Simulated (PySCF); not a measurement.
**SiNH4 (SMILES [NH][SiH3]) at ROHF-D3(BJ)/pob-TZVP (density fitting with aug-cc-pvtz-jkfit)**

Aim: the energy difference between two shapes of SiNH4 at ROHF-D3(BJ)/pob-TZVP (density fitting with aug-cc-pvtz-jkfit), from 2 runs. 

The calculation is run with PySCF 2.14.0.

7 further runs of the same task are left out: 3 that didn't finish, 4 set aside as unsound or not needed.

## Step 1: Starting point

SiNH4 has 6 atoms, charge 0, and is taken as a doublet. SMILES: `[NH][SiH3]`. Geometry: relaxed at PBE0-D4/def2-TZVP.

Bond lengths: N1–Si2 1.753 Å, N1–H3 1.023 Å, Si2–H4 1.491 Å, Si2–H5 1.491 Å, Si2–H6 1.481 Å. Angles: N1–Si2–H4 110.8°, N1–Si2–H5 109.1°, N1–Si2–H6 109.3°, Si2–N1–H3 111.9°, H4–Si2–H5 108.6°, H4–Si2–H6 109.5°, H5–Si2–H6 109.5°.

## Step 2: Energy and forces at ROHF-D3(BJ)/pob-TZVP (density fitting with aug-cc-pvtz-jkfit)

input.py

```python
import pyscf.grad
from pyscf import gto, scf

system = gto.Mole()
system.atom = '''
N      0.592100    -0.835200     0.909500
Si    -0.203700     0.347600    -0.110000
H      0.922800    -1.640700     0.372700
H     -1.310600    -0.282300    -0.885500
H      0.789500     0.911800    -1.068900
H     -0.748100     1.434800     0.736200
'''
system.charge = 0
system.verbose = 3
system.spin = 1
system.basis = 'pob-tzvp'
system.max_memory = 1860
system.build()

mf = scf.ROHF(system)
mf = mf.density_fit(auxbasis='aug-cc-pvtz-jkfit')
mf.disp = 'd3bj'
mf.max_cycle = 100
mf.kernel()

energy = mf.e_tot
print('E(%s) = %.9f' % ('HF', energy))
grad = mf.Gradients().kernel()
mf.analyze()
```

Run with:

```sh
OMP_NUM_THREADS=1 python input.py
```

The program printed:

```text
converged SCF energy = -345.6907504868
E(HF) = -345.690750487
--------------- DFROHF gradients ---------------
         x                y                z
0 N    -0.0032322394     0.0102494921     0.0101832304
1 Si     0.0023525547    -0.0052512670     0.0058126052
2 H     0.0042906842    -0.0109590228    -0.0084771365
3 H    -0.0068928394    -0.0037090765    -0.0056561291
4 H     0.0063319087     0.0035478003    -0.0066278177
5 H    -0.0028500687     0.0061220739     0.0047652477
----------------------------------------------
**** MO energy ****
                Roothaan           | alpha              | beta
MO #1   energy= -68.7742601202368  | -68.7742640586598  | -68.7742561818138  occ= 2
MO #2   energy= -15.5689913085829  | -15.5812340436337  | -15.5567485735321  occ= 2
MO #3   energy= -6.14861663993206  | -6.14865124493876  | -6.14858203492548  occ= 2
MO #4   energy= -4.25374797526814  | -4.25381509270429  | -4.25368085783197  occ= 2
MO #5   energy= -4.25345496843678  | -4.25353391339011  | -4.25337602348317  occ= 2
MO #6   energy= -4.25317904221881  | -4.25318942027924  | -4.25316866415839  occ= 2
MO #7   energy= -1.09371345734369  | -1.1461546210255   | -1.04127229378989  occ= 2
MO #8   energy= -0.723200353509181 | -0.728398817320166 | -0.718001889698897 occ= 2
MO #9   energy= -0.586991775413619 | -0.600050712833313 | -0.573932838117701 occ= 2
MO #10  energy= -0.498818279887061 | -0.503353846887499 | -0.494282715977752 occ= 2
MO #11  energy= -0.493483109361629 | -0.49833372982359  | -0.488632492137884 occ= 2
MO #12  energy= -0.439361533179078 | -0.451956157276013 | -0.426766908316491 occ= 2
MO #13  energy= -0.186444926623487 | -0.503295686085776 | 0.130405823379621  occ= 1
MO #14  energy= 0.174253324374988  | 0.170792713918309  | 0.177713935055802  occ= 0
MO #15  energy= 0.219649155167304  | 0.218694820004055  | 0.220603491040895  occ= 0
MO #16  energy= 0.230620715296058  | 0.223952260932074  | 0.237289175550285  occ= 0
MO #17  energy= 0.275138788329248  | 0.271335627856935  | 0.278941949072386  occ= 0
MO #18  energy= 0.297962703633279  | 0.295009786303721  | 0.300915620959944  occ= 0
MO #19  energy= 0.485021938683     | 0.481936277937309  | 0.488107599807842  occ= 0
MO #20  energy= 0.505764092187075  | 0.5014611515467    | 0.510067034595943  occ= 0
MO #21  energy= 0.509801613726493  | 0.47854973833641   | 0.541053493807725  occ= 0
MO #22  energy= 0.585515309908981  | 0.585025571869747  | 0.586005047898648  occ= 0
MO #23  energy= 0.586402664428832  | 0.584291022105063  | 0.588514306307439  occ= 0
MO #24  energy= 0.616813125572585  | 0.61358037504436   | 0.620045876086215  occ= 0
MO #25  energy= 0.728816486219933  | 0.721078633403624  | 0.736554339081674  occ= 0
MO #26  energy= 0.74500371403816   | 0.729402623938255  | 0.760604805070134  occ= 0
MO #27  energy= 0.851900206372044  | 0.839340657001589  | 0.864459755606511  occ= 0
MO #28  energy= 0.911004770239922  | 0.903653307943288  | 0.918356232521066  occ= 0
MO #29  energy= 0.937444260244158  | 0.912428096325995  | 0.962460424193285  occ= 0
MO #30  energy= 0.992164177119316  | 0.991826441994297  | 0.992501912291809  occ= 0
MO #31  energy= 0.99629268326117   | 0.994568381821781  | 0.998016984612294  occ= 0
MO #32  energy= 1.07001305870772   | 1.06061686313007   | 1.07940925427452   occ= 0
MO #33  energy= 1.18888857583209   | 1.18384046821541   | 1.19393668365577   occ= 0
MO #34  energy= 1.18950982804722   | 1.18423036790457   | 1.19478928794511   occ= 0
MO #35  energy= 1.24548202707543   | 1.23869022336388   | 1.25227383084846   occ= 0
MO #36  energy= 1.31478124347542   | 1.30709678240614   | 1.32246570463644   occ= 0
MO #37  energy= 1.32035423327338   | 1.30574503411809   | 1.33496343235143   occ= 0
MO #38  energy= 1.46399304385381   | 1.45700144634945   | 1.47098464135972   occ= 0
MO #39  energy= 1.63113101680731   | 1.63050895131905   | 1.63175308229519   occ= 0
MO #40  energy= 1.78119396688966   | 1.77991357189444   | 1.7824743618731    occ= 0
MO #41  energy= 1.7943845822106    | 1.79023470677248   | 1.79853445785643   occ= 0
MO #42  energy= 1.86181093213417   | 1.85401627898633   | 1.86960558535234   occ= 0
MO #43  energy= 1.92478737237864   | 1.92370262440032   | 1.92587212037082   occ= 0
MO #44  energy= 1.94829518621141   | 1.94693794217027   | 1.94965243028646   occ= 0
MO #45  energy= 1.96635740434507   | 1.96523334898163   | 1.96748145965073   occ= 0
MO #46  energy= 2.12435429328641   | 2.11092181573409   | 2.13778677130303   occ= 0
MO #47  energy= 2.19540847629248   | 2.19336060567901   | 2.19745634689666   occ= 0
MO #48  energy= 2.25120361733992   | 2.24906064279703   | 2.25334659189359   occ= 0
MO #49  energy= 2.30984405492739   | 2.30895456920992   | 2.31073354065072   occ= 0
MO #50  energy= 2.37203654649956   | 2.32448786156703   | 2.41958523169971   occ= 0
MO #51  energy= 2.45323208786173   | 2.44616032107018   | 2.46030385466035   occ= 0
MO #52  energy= 2.5153073589162    | 2.5142345487535    | 2.51638016909093   occ= 0
MO #53  energy= 2.52694675488095   | 2.52645955866664   | 2.52743395109733   occ= 0
MO #54  energy= 2.73360560550058   | 2.72701730358431   | 2.74019390741085   occ= 0
MO #55  energy= 2.91126579676972   | 2.9028688908787    | 2.91966270265798   occ= 0
MO #56  energy= 3.49139050216321   | 3.4906446018283    | 3.49213640249758   occ= 0
MO #57  energy= 3.49482426280382   | 3.49392523428188   | 3.49572329132538   occ= 0
MO #58  energy= 3.50088961409614   | 3.50067030329654   | 3.50110892489613   occ= 0
MO #59  energy= 3.66525395803235   | 3.66295198713101   | 3.66755592893404   occ= 0
MO #60  energy= 6.15634791999406   | 6.15604532343466   | 6.15665051655366   occ= 0
MO #61  energy= 6.18581343916781   | 6.18572018838301   | 6.18590668995258   occ= 0
MO #62  energy= 6.36258023725372   | 6.3616571733518    | 6.36350330115569   occ= 0
MO #63  energy= 18.2269109829459   | 18.2267302190618   | 18.2270917468299   occ= 0
MO #64  energy= 31.5576251851311   | 31.5497867780553   | 31.5654635922068   occ= 0
 ** Mulliken atomic charges  **
charge of    0N =     -0.56972
charge of    1Si =      0.86946
charge of    2H =      0.22154
charge of    3H =     -0.17810
charge of    4H =     -0.17515
charge of    5H =     -0.16803
Dipole moment(X, Y, Z, Debye): -0.02172, -0.47924, -1.35684
```

It took 1.9 s on 1 thread of Arm Neoverse V1, shared host; peak memory 0.16 GiB.

## Step 3: The distorted shape, same level

job.py

```python
import pyscf.grad
from pyscf import gto

system = gto.M(
    atom='''
N      0.577687    -0.825335     0.937259
Si    -0.207268     0.365566    -0.122688
H      0.960196    -1.608739     0.392518
H     -1.338865    -0.296796    -0.898891
H      0.780737     0.939475    -1.080984
H     -0.743395     1.441336     0.728875
''',
    basis='pob-tzvp',
    verbose=3,
    max_memory=1860,
    spin=1,
)

mf = system.ROHF()
mf = mf.density_fit(auxbasis='aug-cc-pvtz-jkfit')
mf.max_cycle = 100
mf.disp = 'd3bj'
mf.kernel()

e_tot = mf.e_tot
print('E(%s) = %.9f' % ('HF', e_tot))
grad = mf.Gradients().kernel()
mf.analyze()
```

Run with:

```sh
OMP_NUM_THREADS=1 python job.py
```

The program printed:

```text
converged SCF energy = -345.689321569858
E(HF) = -345.689321570
--------------- DFROHF gradients ---------------
         x                y                z
0 N    -0.0011987861     0.0056006292     0.0199796738
1 Si     0.0050144078     0.0083225008     0.0033335282
2 H     0.0062398713    -0.0131376392    -0.0104222877
3 H    -0.0155144394    -0.0089886736    -0.0106186763
4 H     0.0064240226     0.0047245502    -0.0063913675
5 H    -0.0009650763     0.0034786327     0.0041191295
----------------------------------------------
**** MO energy ****
                Roothaan           | alpha              | beta
MO #1   energy= -68.778719286941   | -68.7787231176205  | -68.7787154562617  occ= 2
MO #2   energy= -15.5700800708146  | -15.5823571103011  | -15.5578030313282  occ= 2
MO #3   energy= -6.1521305306413   | -6.15216222115841  | -6.15209884012431  occ= 2
MO #4   energy= -4.25715812930329  | -4.25721939982297  | -4.25709685878329  occ= 2
MO #5   energy= -4.2569622760212   | -4.25702595865513  | -4.25689859338767  occ= 2
MO #6   energy= -4.25680304837645  | -4.25682131393056  | -4.25678478282205  occ= 2
MO #7   energy= -1.08802188295436  | -1.14054631393319  | -1.03549745196509  occ= 2
MO #8   energy= -0.72134717312716  | -0.726221450604095 | -0.716472895687148 occ= 2
MO #9   energy= -0.582278126224335 | -0.59544828175065  | -0.569107970206366 occ= 2
MO #10  energy= -0.497578103002513 | -0.501700960216558 | -0.49345524770097  occ= 2
MO #11  energy= -0.492107368179926 | -0.496581241725749 | -0.48763349996214  occ= 2
MO #12  energy= -0.438831264168872 | -0.451773513344655 | -0.425889013547469 occ= 2
MO #13  energy= -0.184066609155472 | -0.501463457685799 | 0.133330235809772  occ= 1
MO #14  energy= 0.17129499270942   | 0.167870838510994  | 0.174719147063471  occ= 0
MO #15  energy= 0.215449844108282  | 0.214535847732559  | 0.216363840607023  occ= 0
MO #16  energy= 0.229274765218105  | 0.222440692601858  | 0.236108843481965  occ= 0
MO #17  energy= 0.271907785576282  | 0.268448963303015  | 0.275366608099699  occ= 0
MO #18  energy= 0.294723553184631  | 0.291375203729028  | 0.298071902730353  occ= 0
MO #19  energy= 0.486708959569528  | 0.483625161932632  | 0.489792757282115  occ= 0
MO #20  energy= 0.506132820575398  | 0.501957389147452  | 0.510308251968873  occ= 0
MO #21  energy= 0.51051978406571   | 0.479097558173833  | 0.541942012703579  occ= 0
MO #22  energy= 0.584351497203305  | 0.583487816285493  | 0.585215177707106  occ= 0
MO #23  energy= 0.588806098594767  | 0.587034290040275  | 0.590577906465097  occ= 0
MO #24  energy= 0.611189583169406  | 0.608107338120411  | 0.61427182830386   occ= 0
MO #25  energy= 0.728063064739334  | 0.720252214882163  | 0.735873914621272  occ= 0
MO #26  energy= 0.746250117453484  | 0.731460587814115  | 0.761039647505949  occ= 0
MO #27  energy= 0.849457096336227  | 0.836993831432299  | 0.86192036124089   occ= 0
MO #28  energy= 0.904935189575752  | 0.897970882160381  | 0.911899496989844  occ= 0
MO #29  energy= 0.939164790276521  | 0.913687786261241  | 0.964641794310167  occ= 0
MO #30  energy= 0.991435751038216  | 0.991112074390024  | 0.991759427697827  occ= 0
MO #31  energy= 0.994700732401487  | 0.993398558182394  | 0.996002906697549  occ= 0
MO #32  energy= 1.07622949210218   | 1.06668187317841   | 1.08577711099864   occ= 0
MO #33  energy= 1.17147951696673   | 1.16568081483365   | 1.17727821891713   occ= 0
MO #34  energy= 1.1807170526257    | 1.17664609767097   | 1.18478800766264   occ= 0
MO #35  energy= 1.23786107514434   | 1.23054549193316   | 1.2451766583366    occ= 0
MO #36  energy= 1.30218713505777   | 1.29458096136983   | 1.30979330875489   occ= 0
MO #37  energy= 1.30972248236514   | 1.29468105942322   | 1.3247639053479    occ= 0
MO #38  energy= 1.46927660176629   | 1.46236264489378   | 1.47619055863134   occ= 0
MO #39  energy= 1.63039201533539   | 1.62981744364206   | 1.63096658702865   occ= 0
MO #40  energy= 1.77628908274478   | 1.77499855151557   | 1.77757961398285   occ= 0
MO #41  energy= 1.79200518078586   | 1.78813089033207   | 1.79587947134383   occ= 0
MO #42  energy= 1.85524965707357   | 1.84731239778754   | 1.86318691636371   occ= 0
MO #43  energy= 1.91532489462684   | 1.91427696119396   | 1.91637282805769   occ= 0
MO #44  energy= 1.94468927595532   | 1.94360036025358   | 1.94577819172119   occ= 0
MO #45  energy= 1.95677254101073   | 1.95574834935156   | 1.95779673265434   occ= 0
MO #46  energy= 2.11939617015683   | 2.10576741210541   | 2.13302492853928   occ= 0
MO #47  energy= 2.19107733826942   | 2.18906452014822   | 2.19309015638838   occ= 0
MO #48  energy= 2.24318700861032   | 2.24113693156439   | 2.245237085656     occ= 0
MO #49  energy= 2.30117413208227   | 2.30028716571989   | 2.30206109845781   occ= 0
MO #50  energy= 2.37006153284265   | 2.32212737941926   | 2.41799568617208   occ= 0
MO #51  energy= 2.44981897345055   | 2.44258541547398   | 2.45705253142269   occ= 0
MO #52  energy= 2.48817924935965   | 2.48721927067823   | 2.48913922804993   occ= 0
MO #53  energy= 2.52906848421356   | 2.52868405795612   | 2.52945291046943   occ= 0
MO #54  energy= 2.7182287304319    | 2.71153464086478   | 2.72492281999813   occ= 0
MO #55  energy= 2.89927760845872   | 2.89113063230475   | 2.9074245846126    occ= 0
MO #56  energy= 3.48123349417338   | 3.48036861780446   | 3.48209837054213   occ= 0
MO #57  energy= 3.4901070183819    | 3.48941170096049   | 3.49080233580305   occ= 0
MO #58  energy= 3.50244815146129   | 3.5023059444683    | 3.50259035845428   occ= 0
MO #59  energy= 3.66134832422816   | 3.65904948026565   | 3.66364716819062   occ= 0
MO #60  energy= 6.1359017035757    | 6.13562836870799   | 6.13617503844394   occ= 0
MO #61  energy= 6.18087371939765   | 6.180778530124     | 6.18096890867126   occ= 0
MO #62  energy= 6.327653774937     | 6.32675970425707   | 6.3285478456169    occ= 0
MO #63  energy= 18.2106492161221   | 18.2104856267314   | 18.2108128055123   occ= 0
MO #64  energy= 31.5450213063517   | 31.537158472226    | 31.5528841404775   occ= 0
 ** Mulliken atomic charges  **
charge of    0N =     -0.56423
charge of    1Si =      0.85814
charge of    2H =      0.21805
charge of    3H =     -0.17182
charge of    4H =     -0.17312
charge of    5H =     -0.16701
Dipole moment(X, Y, Z, Debye):  0.09102, -0.35798, -1.44942
```

Run time: 1.9 s. Hardware: 1 thread of Arm Neoverse V1, shared host; peak memory 0.16 GiB.

## Step 4: Results

Level: ROHF-D3(BJ)/pob-TZVP (density fitting with aug-cc-pvtz-jkfit).

| quantity | value |
| --- | --- |
| first shape: total energy | -345.69075 Eh |
| first shape: dipole moment | 1.44 D |
| first shape: dispersion energy | -74.21 kJ/mol |
| first shape: ⟨S²⟩ | 0.750 |
| first shape: largest force on an atom | 0.761 eV/Å |
| distorted shape: total energy | -345.68932 Eh |
| distorted shape: dipole moment | 1.50 D |
| distorted shape: dispersion energy | -73.68 kJ/mol |
| distorted shape: ⟨S²⟩ | 0.750 |
| distorted shape: largest force on an atom | 1.072 eV/Å |
| energy change with the atoms displaced | 0.039 eV |

In words: With the atoms displaced the energy rises by 0.04 eV (0.9 kcal/mol). The first shape isn't relaxed at this level, so the change isn't measured from a minimum. The largest force (first shape) is 0.76 eV/Å: the shape isn't a stationary point for this species at this level. 
